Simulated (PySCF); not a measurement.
Several orderings of computed values.

Species are written as SMILES; each is one conformer at its optimised geometry, gas phase, non-relativistic unless stated. Electronic properties by PySCF.

Dipoles, sizes and rotational constants follow the conformer. The torsions of the flexible species, by atom-mapped SMILES:
- `[CH3:1][CH:2]([CH3:3])[C@@:4]1([CH:5]([F:6])[F:7])[CH2:8][NH:9]1`: C1–C2–C4–C5 56°, C2–C4–C5–F6 -81°
- `[CH:1]#[C:2][CH2:3][P-:4][C:5]#[CH:6]`: C2–C3–P4–C5 -72°
- `[PH2:1][SiH2:2][SiH2:3][CH:4]1[CH2:5][CH2:6][CH2:7]1`: P1–Si2–Si3–C4 180°, Si2–Si3–C4–C5 -170°, H–P1–Si2–Si3 46°, H–P1–Si2–Si3 -47°
- `[CH2:1]=[CH:2]/[CH:3]=[CH:4]\[C:5](=[CH2:6])[C:7]([CH3:8])=[S:9]`: C1–C2–C3–C4 -174°, C3–C4–C5–C6 -138°, C4–C5–C7–C8 32°
- `[CH3:1]/[C:2]([SiH3:3])=[C:4](/[Cl:5])[CH2:6][CH:7]([Cl:8])[Cl:9]`: C2–C4–C6–C7 111°, C4–C6–C7–Cl8 -62°
- `[CH3:1][S:2][CH2:3][c:4]1[cH:5][cH:6][cH:7][cH:8][cH:9]1`: C1–S2–C3–C4 63°, S2–C3–C4–C5 -107°
- `[CH3:1][C@@H:2]([F:3])[O:4][C@@H:5]([F:6])[CH:7]([F:8])[F:9]`: C1–C2–O4–C5 172°, C2–O4–C5–F6 84°, O4–C5–C7–F8 59°
- `[OH:1][c:2]1[cH:3][cH:4][c:5]([F:6])[cH:7][cH:8]1`: H–O1–C2–C3 0°

(1) Rank by smallest rotational constant, lowest first (GFN2-xTB).
A. `N#P` (PN)
B. `C/C([SiH3])=C(/Cl)CC(Cl)Cl` (C5H9Cl3Si)
C. `P[SiH2][SiH2]C1CCC1` (C4H13PSi2)
D. `C#CC[P-]C#C` ([C5H4P]-)
E. `CC(C)[C@@]1(C(F)F)CN1` (C6H11F2N)
F. `C=C/C=C\C(=C)C(C)=S` (C8H10S)

(2) Give the two extremes of that set in cm⁻¹.

(3) Rank by dipole moment, lowest first (PBE0/pcSseg-1 at GFN2-xTB geometries).
A. `CC(C)[C@@]1(C(F)F)CN1` (C6H11F2N)
B. `Oc1ccc(F)cc1` (C6H5FO)
C. `N#P` (PN)
D. `Cl[SiH](Cl)Cl` (Cl3HSi)
E. `C[C@@H](F)O[C@@H](F)C(F)F` (C4H6F4O)
F. `CSCc1ccccc1` (C8H10S)
G. `C=CC#CC#CC#N` (C7H3N)

(4) By how much do the two ends of that ranking differ?

(5) Rank by HOMO–LUMO gap, lowest first (PBE0/pcSseg-1 at GFN2-xTB geometries).
A. `C=C/C=C\C(=C)C(C)=S`
B. `CC(C)[C@@]1(C(F)F)CN1`
C. `C=CC#CC#CC#N`
D. `Cl[SiH](Cl)Cl`

(6) By how much do the two ends of that ranking differ?

(7) Rank by HOMO energy, highest first (PBE0/pcSseg-1 at GFN2-xTB geometries).
A. `C=CC#CC#CC#N`
B. `Cl/C(=C(/C)[SiH3])CC(Cl)Cl`
C. `P[SiH2][SiH2]C1CCC1`
D. `C[C@@H](F)O[C@@H](F)C(F)F`

(8) By how much do the two ends of that ranking differ?

Results:

(1) B (0.410 GHz), C (0.490 GHz), F (0.792 GHz), E (1.161 GHz), D (1.567 GHz), A (24.640 GHz).

(2) `C/C([SiH3])=C(/Cl)CC(Cl)Cl`: 0.0137 cm⁻¹; `N#P` (PN): 0.8219 cm⁻¹.

(3) D (1.01 D), F (1.50 D), A (1.92 D), B (2.12 D), E (2.41 D), C (2.70 D), G (6.18 D).

(4) By 5.17 D, between `C=CC#CC#CC#N` and `Cl[SiH](Cl)Cl`.

(5) A (3.73 eV), C (4.76 eV), B (8.62 eV), D (9.73 eV).

(6) By 6.00 eV, between `Cl[SiH](Cl)Cl` and `C=C/C=C\C(=C)C(C)=S`.

(7) C (-7.04 eV), B (-7.39 eV), A (-7.53 eV), D (-9.57 eV).

(8) By 2.53 eV, between `P[SiH2][SiH2]C1CCC1` and `C[C@@H](F)O[C@@H](F)C(F)F`.

Timing: 11 timed runs behind this (PBE0/pcSseg-1 NMR shielding; inputs of 2 to 20 atoms) took 1.2 to 94 s of wall time each (median 28 s), on one thread of Arm Neoverse N1 or Arm Neoverse V2 (where recorded). Some hosts were shared, so the times are rough.
